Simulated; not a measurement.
A run for the program: R-CCSD(T)/cc-pVDZ on C2H4 (SMILES C=C).

Input:
```yaml
crystal:
  periodic: [false, false, false]
  atoms:
    - {symbol: C, position_ang: [-0.66203009, -0.00497945, -0.01848744]}
    - {symbol: C, position_ang: [0.66203009, 0.00497945, 0.01848744]}
    - {symbol: H, position_ang: [-1.23918624, 0.91176517, -0.00780313]}
    - {symbol: H, position_ang: [-1.22384631, -0.93029085, -0.06097800]}
    - {symbol: H, position_ang: [1.23918624, -0.91176517, 0.00780313]}
    - {symbol: H, position_ang: [1.22384631, 0.93029085, 0.06097800]}
basis:
  gaussian:
    orbitals: cc-pVDZ
magnetization: {spin_polarized: false}
correlation: {method: ccsd_t, electrons: outside_noble_gas}
accuracy: high
relax: {f_tol: 0.0005, max_steps: 60}
scf: {lower_state_search: off}
output: {forces: true}
```

The log:

```
WARN dft: RAYON_NUM_THREADS=1 ignored (pool sized by the plan → 1); use --threads N
Functional definition: HF
these checks for a lower state are left out or cut short: starts, cluster_reference, orbital_swaps, neighbouring_geometries, increment
integrals: 0.04 GiB planned
1142 factors; integrals over basis functions are off by at most 1.6e-9 eV
mean field: 0.09 GiB planned
mean field evaluation 1: about -2122.3810 eV, gradient 2.0e1 eV
mean field evaluation 2: about -2122.3808 eV, gradient 2.0e1 eV
mean field evaluation 4: about -2123.5706 eV, gradient 1.7e0 eV
mean field evaluation 8: about -2123.5805 eV, gradient 3.9e-5 eV
mean field -2123.58049241 eV, -78.0401436814 hartree, gradient 1.6e-8 eV, S^2 0.000000; 0 other end points of the search recorded, 0 dependent functions left out
2 core orbitals not correlated
reference -2123.58049241 eV, -78.0401436814 hartree; 6, 6 occupied and 40, 40 virtual orbitals, 1142 factors
densities: 0.17 GiB planned
second order -7.46343082 eV of doubles, -0.00000000 eV of singles
coupled cluster: 0.13 GiB planned
cycle   1  -7.98964504 eV  change   -5.3e-1 eV  update   6.1e-2
cycle   2  -8.24656452 eV  change   -2.6e-1 eV  update   2.2e-2
cycle   3  -8.28260443 eV  change   -3.6e-2 eV  update   7.7e-3
cycle   4  -8.28389644 eV  change   -1.3e-3 eV  update   2.3e-3
cycle   5  -8.28396341 eV  change   -6.7e-5 eV  update   4.6e-4
cycle   6  -8.28398621 eV  change   -2.3e-5 eV  update   1.1e-4
cycle   7  -8.28401007 eV  change   -2.4e-5 eV  update   2.1e-5
cycle   8  -8.28400882 eV  change    1.2e-6 eV  update   5.0e-6
cycle   9  -8.28400660 eV  change    2.2e-6 eV  update   1.4e-6
cycle  10  -8.28400731 eV  change   -7.0e-7 eV  update   3.5e-7
cycle  11  -8.28400750 eV  change   -1.9e-7 eV  update   9.5e-8
cycle  12  -8.28400744 eV  change    6.1e-8 eV  update   3.9e-8
cycle  13  -8.28400741 eV  change    2.9e-8 eV  update   1.9e-8
cycle  14  -8.28400659 eV  change    8.2e-7 eV  update   1.5e-7
cycle  15  -8.28400645 eV  change    1.4e-7 eV  update   5.8e-8
cycle  16  -8.28400637 eV  change    7.8e-8 eV  update   1.6e-8
cycle  17  -8.28400637 eV  change   -1.7e-9 eV  update   3.2e-9
cycle  18  -8.28400637 eV  change  -7.1e-11 eV  update   1.3e-9
perturbative correction -0.26352240 eV, -0.0096842696 hartree
the calculation of the forces begins
relax step   1: F+E_penalty+E_count = -2132.12802118 eV  Δ(F+E_penalty+E_count) = +0.000e0 eV  max|allowed force component| = 1.128e0 eV/Å  Δτ_max = 0.0000 Å  (39 SCF iters, accepted)
these checks for a lower state are left out or cut short: starts, cluster_reference, orbital_swaps, neighbouring_geometries, increment
integrals: 0.04 GiB planned
1142 factors; integrals over basis functions are off by at most 1.6e-9 eV
mean field: 0.09 GiB planned
mean field evaluation 16: about -2123.5492 eV, gradient 4.1e-3 eV
mean field -2123.54873706 eV, -78.0389766938 hartree, gradient 4.0e-9 eV, S^2 0.000000; 0 other end points of the search recorded, 0 dependent functions left out; unrestricted orbitals would lower it
2 core orbitals not correlated
reference -2123.54873706 eV, -78.0389766938 hartree; 6, 6 occupied and 40, 40 virtual orbitals, 1142 factors
densities: 0.17 GiB planned
second order -7.51861940 eV of doubles, -0.00000000 eV of singles
coupled cluster: 0.13 GiB planned
cycle   1  -8.03830832 eV  change   -5.2e-1 eV  update   6.2e-2
cycle   2  -8.30210860 eV  change   -2.6e-1 eV  update   2.3e-2
cycle   3  -8.34233792 eV  change   -4.0e-2 eV  update   8.2e-3
cycle   4  -8.34399700 eV  change   -1.7e-3 eV  update   2.5e-3
cycle   5  -8.34408387 eV  change   -8.7e-5 eV  update   4.9e-4
cycle   6  -8.34410279 eV  change   -1.9e-5 eV  update   1.2e-4
cycle   7  -8.34412865 eV  change   -2.6e-5 eV  update   2.3e-5
cycle   8  -8.34412684 eV  change    1.8e-6 eV  update   5.4e-6
cycle   9  -8.34412450 eV  change    2.3e-6 eV  update   1.5e-6
cycle  10  -8.34412501 eV  change   -5.1e-7 eV  update   3.9e-7
cycle  11  -8.34412516 eV  change   -1.5e-7 eV  update   1.0e-7
cycle  12  -8.34412516 eV  change  -1.7e-10 eV  update   3.9e-8
cycle  13  -8.34412518 eV  change   -1.5e-8 eV  update   2.1e-8
cycle  14  -8.34412514 eV  change    3.6e-8 eV  update   1.1e-7
cycle  15  -8.34412510 eV  change    3.9e-8 eV  update   3.3e-8
cycle  16  -8.34412514 eV  change   -3.5e-8 eV  update   1.1e-8
cycle  17  -8.34412515 eV  change   -8.8e-9 eV  update   3.1e-9
cycle  18  -8.34412515 eV  change   -2.6e-9 eV  update  9.5e-10
cycle  19  -8.34412515 eV  change  -1.3e-12 eV  update  2.7e-10
perturbative correction -0.27286468 eV, -0.0100275919 hartree
the calculation of the forces begins
relax step   2: F+E_penalty+E_count = -2132.16572688 eV  Δ(F+E_penalty+E_count) = -3.771e-2 eV  max|allowed force component| = 1.982e-1 eV/Å  Δτ_max = 0.0192 Å  (32 SCF iters, accepted)
these checks for a lower state are left out or cut short: starts, cluster_reference, orbital_swaps, neighbouring_geometries, increment
integrals: 0.04 GiB planned
1142 factors; integrals over basis functions are off by at most 1.6e-9 eV
mean field: 0.09 GiB planned
mean field evaluation 32: about -2123.5332 eV, gradient 2.6e-8 eV
mean field -2123.53321214 eV, -78.0384061635 hartree, gradient 2.6e-8 eV, S^2 0.000000; 0 other end points of the search recorded, 0 dependent functions left out; unrestricted orbitals would lower it
2 core orbitals not correlated
reference -2123.53321214 eV, -78.0384061635 hartree; 6, 6 occupied and 40, 40 virtual orbitals, 1142 factors
densities: 0.17 GiB planned
second order -7.53248324 eV of doubles, -0.00000000 eV of singles
coupled cluster: 0.13 GiB planned
cycle   1  -8.05044136 eV  change   -5.2e-1 eV  update   6.3e-2
cycle   2  -8.31593232 eV  change   -2.7e-1 eV  update   2.3e-2
cycle   3  -8.35720541 eV  change   -4.1e-2 eV  update   8.3e-3
cycle   4  -8.35897009 eV  change   -1.8e-3 eV  update   2.5e-3
cycle   5  -8.35906314 eV  change   -9.3e-5 eV  update   5.0e-4
cycle   6  -8.35908079 eV  change   -1.8e-5 eV  update   1.3e-4
cycle   7  -8.35910680 eV  change   -2.6e-5 eV  update   2.4e-5
cycle   8  -8.35910493 eV  change    1.9e-6 eV  update   5.5e-6
cycle   9  -8.35910253 eV  change    2.4e-6 eV  update   1.5e-6
cycle  10  -8.35910300 eV  change   -4.7e-7 eV  update   3.9e-7
cycle  11  -8.35910345 eV  change   -4.5e-7 eV  update   1.1e-7
cycle  12  -8.35910340 eV  change    5.0e-8 eV  update   3.7e-8
cycle  13  -8.35910343 eV  change   -2.7e-8 eV  update   1.9e-8
cycle  14  -8.35910254 eV  change    8.8e-7 eV  update   1.7e-7
cycle  15  -8.35910236 eV  change    1.8e-7 eV  update   6.7e-8
cycle  16  -8.35910228 eV  change    8.0e-8 eV  update   1.9e-8
cycle  17  -8.35910227 eV  change    9.9e-9 eV  update   4.9e-9
cycle  18  -8.35910227 eV  change    4.6e-9 eV  update   1.6e-9
cycle  19  -8.35910227 eV  change  -1.0e-10 eV  update  3.5e-10
perturbative correction -0.27515037 eV, -0.0101115895 hartree
the calculation of the forces begins
relax step   3: F+E_penalty+E_count = -2132.16746477 eV  Δ(F+E_penalty+E_count) = -1.738e-3 eV  max|allowed force component| = 3.237e-2 eV/Å  Δτ_max = 0.0047 Å  (33 SCF iters, accepted)
these checks for a lower state are left out or cut short: starts, cluster_reference, orbital_swaps, neighbouring_geometries, increment
integrals: 0.04 GiB planned
1142 factors; integrals over basis functions are off by at most 1.6e-9 eV
mean field: 0.09 GiB planned
mean field -2123.53243511 eV, -78.0383776082 hartree, gradient 4.8e-9 eV, S^2 0.000000; 0 other end points of the search recorded, 0 dependent functions left out; unrestricted orbitals would lower it
2 core orbitals not correlated
reference -2123.53243511 eV, -78.0383776082 hartree; 6, 6 occupied and 40, 40 virtual orbitals, 1142 factors
densities: 0.17 GiB planned
second order -7.53319999 eV of doubles, -0.00000000 eV of singles
coupled cluster: 0.13 GiB planned
cycle   1  -8.05098823 eV  change   -5.2e-1 eV  update   6.3e-2
cycle   2  -8.31654568 eV  change   -2.7e-1 eV  update   2.3e-2
cycle   3  -8.35787301 eV  change   -4.1e-2 eV  update   8.3e-3
cycle   4  -8.35964250 eV  change   -1.8e-3 eV  update   2.5e-3
cycle   5  -8.35973666 eV  change   -9.4e-5 eV  update   5.0e-4
cycle   6  -8.35975332 eV  change   -1.7e-5 eV  update   1.3e-4
cycle   7  -8.35977966 eV  change   -2.6e-5 eV  update   2.4e-5
cycle   8  -8.35977718 eV  change    2.5e-6 eV  update   5.5e-6
cycle   9  -8.35977505 eV  change    2.1e-6 eV  update   1.5e-6
cycle  10  -8.35977558 eV  change   -5.3e-7 eV  update   4.0e-7
cycle  11  -8.35977582 eV  change   -2.4e-7 eV  update   1.1e-7
cycle  12  -8.35977584 eV  change   -2.4e-8 eV  update   3.6e-8
cycle  13  -8.35977583 eV  change    1.3e-8 eV  update   1.9e-8
cycle  14  -8.35977518 eV  change    6.5e-7 eV  update   1.2e-7
cycle  15  -8.35977505 eV  change    1.3e-7 eV  update   4.6e-8
cycle  16  -8.35977500 eV  change    5.4e-8 eV  update   1.3e-8
cycle  17  -8.35977499 eV  change    2.0e-9 eV  update   3.6e-9
cycle  18  -8.35977499 eV  change   9.5e-10 eV  update   1.3e-9
perturbative correction -0.27527739 eV, -0.0101162574 hartree
the calculation of the forces begins
relax step   4: F+E_penalty+E_count = -2132.16748749 eV  Δ(F+E_penalty+E_count) = -2.272e-5 eV  max|allowed force component| = 8.015e-3 eV/Å  Δτ_max = 0.0006 Å  (27 SCF iters, accepted)
these checks for a lower state are left out or cut short: starts, cluster_reference, orbital_swaps, neighbouring_geometries, increment
integrals: 0.04 GiB planned
1142 factors; integrals over basis functions are off by at most 1.6e-9 eV
mean field: 0.09 GiB planned
mean field -2123.53249481 eV, -78.0383798024 hartree, gradient 1.2e-8 eV, S^2 0.000000; 0 other end points of the search recorded, 0 dependent functions left out; unrestricted orbitals would lower it
2 core orbitals not correlated
reference -2123.53249481 eV, -78.0383798024 hartree; 6, 6 occupied and 40, 40 virtual orbitals, 1142 factors
densities: 0.17 GiB planned
second order -7.53320230 eV of doubles, -0.00000000 eV of singles
coupled cluster: 0.13 GiB planned
cycle   1  -8.05094489 eV  change   -5.2e-1 eV  update   6.3e-2
cycle   2  -8.31648918 eV  change   -2.7e-1 eV  update   2.3e-2
cycle   3  -8.35781502 eV  change   -4.1e-2 eV  update   8.3e-3
cycle   4  -8.35958461 eV  change   -1.8e-3 eV  update   2.5e-3
cycle   5  -8.35967726 eV  change   -9.3e-5 eV  update   5.0e-4
cycle   6  -8.35969502 eV  change   -1.8e-5 eV  update   1.3e-4
cycle   7  -8.35972088 eV  change   -2.6e-5 eV  update   2.4e-5
cycle   8  -8.35971941 eV  change    1.5e-6 eV  update   5.5e-6
cycle   9  -8.35971706 eV  change    2.4e-6 eV  update   1.5e-6
cycle  10  -8.35971750 eV  change   -4.4e-7 eV  update   4.0e-7
cycle  11  -8.35971786 eV  change   -3.6e-7 eV  update   1.0e-7
cycle  12  -8.35971781 eV  change    4.9e-8 eV  update   3.4e-8
cycle  13  -8.35971785 eV  change   -4.3e-8 eV  update   2.0e-8
cycle  14  -8.35971704 eV  change    8.1e-7 eV  update   1.4e-7
cycle  15  -8.35971690 eV  change    1.4e-7 eV  update   5.4e-8
cycle  16  -8.35971682 eV  change    8.2e-8 eV  update   1.8e-8
cycle  17  -8.35971681 eV  change    1.4e-8 eV  update   5.1e-9
cycle  18  -8.35971680 eV  change    6.1e-9 eV  update   1.6e-9
cycle  19  -8.35971680 eV  change   6.0e-10 eV  update  3.5e-10
perturbative correction -0.27527945 eV, -0.0101163333 hartree
the calculation of the forces begins
relax step   5: F+E_penalty+E_count = -2132.16749107 eV  Δ(F+E_penalty+E_count) = -3.575e-6 eV  max|allowed force component| = 2.685e-4 eV/Å  Δτ_max = 0.0004 Å  (26 SCF iters, accepted)
Total energy: -2132.16749107 eV, -78.3557100616 hartree
Atom 0 at    -0.675530    -0.005081    -0.018864 Å, force    -0.000142    -0.000001    -0.000004 eV/Å
Atom 1 at     0.675530     0.005081     0.018864 Å, force     0.000142     0.000001     0.000004 eV/Å
Atom 2 at    -1.256901     0.926807    -0.007856 Å, force     0.000227    -0.000265    -0.000001 eV/Å
Atom 3 at    -1.241309    -0.945598    -0.061907 Å, force     0.000222     0.000269     0.000014 eV/Å
Atom 4 at     1.256901    -0.926807     0.007856 Å, force    -0.000227     0.000265     0.000001 eV/Å
Atom 5 at     1.241309     0.945598     0.061907 Å, force    -0.000222    -0.000269    -0.000014 eV/Å
Dipole moment:     0.000000     0.000000     0.000000 e Å
Checks for a lower state left out: starts, cluster_reference, orbital_swaps, neighbouring_geometries, increment
```

The calculation finished and met its thresholds.

Cost: around 17 core-seconds (rough).
